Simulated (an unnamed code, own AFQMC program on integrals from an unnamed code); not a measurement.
# N2 (triplet): AFQMC on the coupled-cluster ladder at distance N1–N2 = 1.515 Å, 6-31G, part 3 of 3

unnamed code, Gaussian basis, and an in-house AFQMC program on its integrals; all values are calculated; 6-31G, frozen cores. Earlier steps stand in the parts before.

### Step 25. Free-projection AFQMC, CISD trial on ROHF

It reads the integrals that the CCSD(T) run on this determinant wrote.

Run with:

```console
$ afqmc ham --method free --trial cisd --walkers 4000 --time-step 0.03 --max-blocks 4000 --target-error 0.00038 --factor-cut 1e-05 --seed 3248 --times 0,0.21,0.42,0.81,1.2,1.8,2.4,3 --taylor-order 8
```

What it wrote:

```text
orbitals 16  electrons 6 4  factors 91 of 267
reference energy -108.62684776 Eh
CCSD correlation -0.23750481 Eh in 17 cycles, weight of the determinant in the CISD state 0.7148
repeat  energy at the last time / Eh  error
    10  -108.886248  0.000215
    20  -108.886095  0.000197
    30  -108.885742  0.000207
time / (1/Eh)  energy / Eh  error  mean overlap
  0.00  -108.864369  0.000094  1.4003
  0.21  -108.872643  0.000125  1.4023
  0.42  -108.877087  0.000129  1.4044
  0.81  -108.881333  0.000141  1.4131
  1.20  -108.883056  0.000156  1.4254
  1.80  -108.884599  0.000177  1.4393
  2.40  -108.885535  0.000197  1.4560
  3.00  -108.885696  0.000205  1.4815
energy -108.885696 +/- 0.000205 Eh
```

Energy -2962.9307 ± 0.0056 eV. The run doesn't count as converged. Caveats: remainder of the start not in the error; start not forgotten; large difference.

### Step 26. Phaseless AFQMC, CISD trial on ROHF (settings varied)

It reads the integrals that the CCSD(T) run on this determinant wrote.

Run with:

```console
$ afqmc ham --method phaseless --trial cisd --walkers 20 --populations 1 --least-time 40 --time-step 0.02 --steps-per-block 5 --equilibration-blocks 100 --max-blocks 400 --target-error 0.00076 --factor-cut 1e-05 --start spin_pure --seed 37 --taylor-order 8
```

What it wrote:

```text
orbitals 16  electrons 6 4  factors 91 of 267
reference energy -108.62684776 Eh
CCSD correlation -0.23750481 Eh in 17 cycles, weight of the determinant in the CISD state 0.7148
energy of the start -108.864343 Eh
 block  time / (1/Eh)  mean weight  energy / Eh
     1     0.100  1.0039  -108.861598
     2     0.200  1.0002  -108.860949
     3     0.300  0.9917  -108.861090
     4     0.400  1.0084  -108.867257
     5     0.500  1.0099  -108.864225
     6     0.600  1.0025  -108.864744
     7     0.700  0.9997  -108.861999
     8     0.800  1.0024  -108.864488
     9     0.900  1.0015  -108.863287
    10     1.000  0.9923  -108.867417
    13     1.300  1.0081  -108.872833
    25     2.500  1.0052  -108.859892
    37     3.700  0.9947  -108.866529
    49     4.900  0.9981  -108.882607
    61     6.100  1.0051  -108.865310
    73     7.300  1.0021  -108.907887
    85     8.500  1.0055  -108.879505
    97     9.700  0.9986  -108.888619
   109    10.900  1.0062  -108.862406
   121    12.100  1.0021  -108.873299
   133    13.300  1.0016  -108.873625
   145    14.500  0.9939  -108.862619
   157    15.700  1.0056  -108.857135
   169    16.900  0.9984  -108.868912
   181    18.100  0.9999  -108.883134
   193    19.300  0.9986  -108.878020
   205    20.500  0.9879  -108.865868
   217    21.700  0.9952  -108.866712
   229    22.900  1.0122  -108.878325
   241    24.100  1.0089  -108.876295
   253    25.300  1.0041  -108.875146
   265    26.500  0.9989  -108.924480
   277    27.700  1.0005  -108.877690
   289    28.900  0.9965  -108.876401
   301    30.100  0.9951  -108.899313
   313    31.300  1.0014  -108.889428
   325    32.500  1.0123  -108.859760
   337    33.700  1.0015  -108.886499
   349    34.900  0.9824  -108.894951
   361    36.100  0.9974  -108.951364
   373    37.300  0.9890  -108.877829
   385    38.500  0.9922  -108.908259
   397    39.700  1.0021  -108.880984
   409    40.900  0.9930  -108.901645
   421    42.100  1.0084  -108.896064
   433    43.300  1.0098  -108.884206
   445    44.500  0.9784  -108.908460
   457    45.700  1.0018  -108.862236
   469    46.900  0.9975  -108.867115
   481    48.100  0.9963  -108.916078
   493    49.300  0.9871  -108.863037
blocks merged  error / Eh  count
     1  0.001039  400
     2  0.001368  200
     4  0.001788  100
     8  0.002158  50
    16  0.002755  25
    32  0.003770  12
energy -108.881823 +/- 0.002755 Eh
```

Energy -2962.8254 ± 0.0750 eV. The run doesn't count as converged. Caveats: constraint bias not in the error; error not settled; halves of the run differ; error above the target; large difference. The error still grows with block length (0.0587 to 0.1026 eV), so the bar may be too small.

### Step 27. Phaseless AFQMC, single-determinant trial on ROHF (settings varied)

It reads the integrals that the CCSD(T) run on this determinant wrote.

Run with:

```console
$ afqmc ham --method phaseless --trial hf --walkers 80 --populations 1 --least-time 40 --time-step 0.02 --steps-per-block 25 --equilibration-blocks 20 --max-blocks 40 --target-error 0.00076 --factor-cut 0.0001 --start determinant --seed 5072 --taylor-order 6
```

What it wrote:

```text
orbitals 16  electrons 6 4  factors 79 of 267
reference energy -108.62684776 Eh
CCSD correlation -0.23750284 Eh in 17 cycles, weight of the determinant in the CISD state 0.7148
energy of the start -108.626848 Eh
 block  time / (1/Eh)  mean weight  energy / Eh
     1     0.500  1.0070  -108.754440
     2     1.000  1.0102  -108.806726
     3     1.500  1.0137  -108.838380
     4     2.000  1.0064  -108.861521
     5     2.500  1.0018  -108.836044
     6     3.000  0.9965  -108.854293
     7     3.500  1.0010  -108.854643
     8     4.000  1.0011  -108.878484
     9     4.500  1.0007  -108.919338
    10     5.000  1.0004  -108.841878
    11     5.500  0.9895  -108.813944
    12     6.000  0.9955  -108.806971
    13     6.500  1.0016  -108.866020
    14     7.000  0.9984  -108.805560
    15     7.500  0.9920  -108.846360
    16     8.000  0.9979  -108.875431
    17     8.500  1.0067  -108.857900
    18     9.000  1.0005  -108.839251
    19     9.500  1.0038  -108.830120
    20    10.000  0.9941  -108.798260
    21    10.500  1.0016  -108.841432
    22    11.000  0.9941  -108.833002
    23    11.500  0.9980  -108.874108
    24    12.000  0.9963  -108.830066
    25    12.500  1.0032  -108.809810
    26    13.000  1.0039  -108.838695
    27    13.500  0.9975  -108.864233
    28    14.000  0.9980  -108.925537
    29    14.500  0.9957  -108.919509
    30    15.000  0.9991  -108.910059
    31    15.500  0.9870  -108.849294
    32    16.000  1.0067  -108.876086
    33    16.500  1.0057  -108.942045
    34    17.000  0.9939  -108.833158
    35    17.500  1.0028  -108.856101
    36    18.000  0.9988  -108.910706
    37    18.500  0.9937  -108.847821
    38    19.000  0.9915  -108.829515
    39    19.500  1.0030  -108.892409
    40    20.000  0.9921  -108.771610
    41    20.500  0.9945  -108.789030
    42    21.000  1.0015  -108.799137
    43    21.500  1.0030  -108.824550
    44    22.000  1.0078  -108.849639
    45    22.500  1.0049  -108.902326
    46    23.000  0.9995  -108.815103
    47    23.500  0.9958  -108.826610
    48    24.000  1.0036  -108.837165
    49    24.500  0.9939  -108.824131
    50    25.000  1.0029  -108.869925
    51    25.500  0.9928  -108.853502
    52    26.000  0.9944  -108.893091
    53    26.500  0.9989  -108.835777
    54    27.000  0.9983  -108.851118
    55    27.500  0.9999  -108.809479
    56    28.000  1.0016  -108.859471
    57    28.500  0.9988  -108.855379
    58    29.000  1.0151  -108.872262
    59    29.500  1.0021  -108.935251
    60    30.000  1.0014  -108.892188
blocks merged  error / Eh  count
     1  0.006377  40
     2  0.006917  20
     4  0.007914  10
energy -108.856316 +/- 0.006917 Eh
```

Energy -2962.1313 ± 0.1882 eV. The run doesn't count as converged. Caveats: constraint bias not in the error; error not settled; error above the target; large difference.

### Step 28. AFQMC on the ladder

The full CI on restricted orbitals is not used as the yardstick for these unrestricted rows.

On the UHF determinant, counted from CCSDTQ (a yardstick, not exact):

```csv
level,energy (eV),from CCSDTQ (kcal/mol),statistical error (kcal/mol)
HF,-2957.3520,+133.51,
MP2,-2960.5989,+58.64,
CCSD,-2962.4248,+16.53,
CCSD(T),-2962.9432,+4.58,
CCSDT(Q),-2963.2535,-2.58,
CCSDTQ,-2963.1416,0.00,
"Phaseless AFQMC, CISD trial, step 0.005, 4000 walkers",-2962.9129,+5.27,0.15
"Phaseless AFQMC, single-determinant trial, step 0.005, 4000 walkers",-2962.3989,+17.13,0.58
```

On the ROHF determinant, counted from full CI (exact for this spin and basis):

```csv
level,energy (eV),from full CI (kcal/mol),statistical error (kcal/mol)
HF,-2955.8871,+167.33,
MP2,-2961.8945,+28.79,
CCSD,-2962.3499,+18.29,
CCSD(T),-2962.8952,+5.72,
CCSDT(Q),-2963.2374,-2.18,
CCSDTQ,-2963.1373,+0.13,
full CI,-2963.1431,0.00,
"Phaseless AFQMC, CISD trial, step 0.005, 4000 walkers",-2962.8845,+5.96,0.18
"Phaseless AFQMC, single-determinant trial, step 0.005, 4000 walkers",-2962.1104,+23.81,1.04
```

The functionals' totals stand on their own zeros and serve differences with other points: PBE -2969.082 eV; r2SCAN -2970.650 eV; PBE0 -2968.615 eV; B3LYP -2972.127 eV; wB97M-V -2970.999 eV; B2PLYP -2968.427 eV.

### Step 29. Summary of results

The summary covers parts 1 to 3.

| quantity | value |
| --- | --- |
| CCSD(T) on UHF from CCSDTQ | +4.58 kcal/mol |
| Phaseless AFQMC, CISD trial on UHF from CCSDTQ | +5.27 ± 0.15 kcal/mol |
| Phaseless AFQMC, single-determinant trial on UHF from CCSDTQ | +17.13 ± 0.58 kcal/mol |
| CCSD(T) on ROHF from full CI | +5.72 kcal/mol |
| Phaseless AFQMC, CISD trial on ROHF from full CI | +5.96 ± 0.18 kcal/mol |
| Phaseless AFQMC, single-determinant trial on ROHF from full CI | +23.81 ± 1.04 kcal/mol |

In words: On UHF the phaseless walk with the CISD trial lies +5.27 kcal/mol from CCSDTQ, 36 times its error bar. A single-determinant trial moves the result by +11.85 kcal/mol. On ROHF the phaseless walk with the CISD trial lies +5.96 kcal/mol from full CI, 33 times its error bar: mostly the bias of the constraint. A single-determinant trial moves the result by +17.85 kcal/mol. Error bars are statistical and leave out the constraint, the time step and what remains of the start.
